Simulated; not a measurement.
A first, cheap relaxation of C2H4S2, SMILES `C1CSS1`.

```yaml
crystal:
  periodic: [false, false, false]
  atoms:
    - {symbol: C, position_ang: [-0.615700, 0.364900, -0.201200]}
    - {symbol: C, position_ang: [0.715300, -0.028000, 0.341600]}
    - {symbol: S, position_ang: [0.197200, -1.789200, 0.313800]}
    - {symbol: S, position_ang: [-0.671600, -1.045900, -1.311800]}
    - {symbol: H, position_ang: [-0.644300, 1.361700, -0.758700]}
    - {symbol: H, position_ang: [-1.468300, 0.475100, 0.531300]}
    - {symbol: H, position_ang: [1.600000, 0.212300, -0.301400]}
    - {symbol: H, position_ang: [0.979700, 0.391900, 1.330600]}
basis:
  gaussian: {orbitals: def2-SVP}
hamiltonian: {xc: pbe, dispersion: d4}
relax: {f_tol: 0.03, max_steps: 200}
```

```sh
$ dft run in.yaml --threads 2 --pin off --events-out ev --progress --plain --max-ram 4352MiB
```

Shortened log:

```
Functional definition: PBE
mean field -23787.98929968 eV, -874.1924826848 hartree, gradient 3.8e-5 eV, S^2 0.000000; 0 other end points of the search recorded, 0 dependent functions left out
relax step   1: F+E_penalty+E_count = -23788.19693023 eV  Δ(F+E_penalty+E_count) = +0.000e0 eV  max|allowed force component| = 3.248e0 eV/Å  Δτ_max = 0.0000 Å  (28 SCF iters, accepted)
mean field -23788.58038389 eV, -874.2142046289 hartree, gradient 1.5e-5 eV, S^2 0.000000; 0 other end points of the search recorded, 0 dependent functions left out
relax step   2: F+E_penalty+E_count = -23788.78528350 eV  Δ(F+E_penalty+E_count) = -5.884e-1 eV  max|allowed force component| = 1.057e0 eV/Å  Δτ_max = 0.1547 Å  (35 SCF iters, accepted)
mean field -23788.61823176 eV, -874.2155955126 hartree, gradient 1.7e-5 eV, S^2 0.000000; 0 other end points of the search recorded, 0 dependent functions left out
relax step   3: F+E_penalty+E_count = -23788.82249959 eV  Δ(F+E_penalty+E_count) = -3.722e-2 eV  max|allowed force component| = 2.941e-1 eV/Å  Δτ_max = 0.0447 Å  (29 SCF iters, accepted)
mean field -23788.62179712 eV, -874.2157265371 hartree, gradient 1.6e-5 eV, S^2 0.000000; 0 other end points of the search recorded, 0 dependent functions left out
relax step   4: F+E_penalty+E_count = -23788.82586673 eV  Δ(F+E_penalty+E_count) = -3.367e-3 eV  max|allowed force component| = 2.088e-1 eV/Å  Δτ_max = 0.0476 Å  (30 SCF iters, accepted)
mean field -23788.62435619 eV, -874.2158205811 hartree, gradient 1.6e-5 eV, S^2 0.000000; 0 other end points of the search recorded, 0 dependent functions left out
relax step   5: F+E_penalty+E_count = -23788.82820696 eV  Δ(F+E_penalty+E_count) = -2.340e-3 eV  max|allowed force component| = 4.472e-2 eV/Å  Δτ_max = 0.0106 Å  (30 SCF iters, accepted)
mean field -23788.62461033 eV, -874.2158299207 hartree, gradient 1.6e-5 eV, S^2 0.000000; 0 other end points of the search recorded, 0 dependent functions left out
relax step   6: F+E_penalty+E_count = -23788.82845099 eV  Δ(F+E_penalty+E_count) = -2.440e-4 eV  max|allowed force component| = 4.517e-3 eV/Å  Δτ_max = 0.0046 Å  (30 SCF iters, accepted)
mean field -23788.62461033 eV, -874.2158299207 hartree, gradient 1.9e-5 eV, S^2 0.000000; 1 other end points of the search recorded, 0 dependent functions left out
Total energy: -23788.82847640 eV, -874.2233218606 hartree
Atom 0 at    -0.614171     0.430907    -0.243950 Å, force    -0.004517     0.001352    -0.000788 eV/Å
Atom 1 at     0.712899    -0.014998     0.377211 Å, force     0.004513    -0.000620     0.001113 eV/Å
Atom 2 at     0.415515    -1.844879     0.269641 Å, force    -0.001705     0.000032    -0.001690 eV/Å
Atom 3 at    -0.904549    -1.082291    -1.280479 Å, force     0.001402    -0.001486     0.000980 eV/Å
Atom 4 at    -0.571872     1.356791    -0.852103 Å, force     0.002323     0.001446    -0.001585 eV/Å
Atom 5 at    -1.417447     0.517963     0.516282 Å, force     0.001826    -0.001724     0.001395 eV/Å
Atom 6 at     1.579306     0.256855    -0.260149 Å, force    -0.002249     0.000037    -0.001886 eV/Å
Atom 7 at     0.892618     0.322451     1.417748 Å, force    -0.001594     0.000963     0.002461 eV/Å
Dipole moment:     0.079504     0.452233     0.154773 e Å
```

Run time 9 s (2 threads of an Arm Neoverse V1 on a shared host); peak host memory 0.12 GiB.
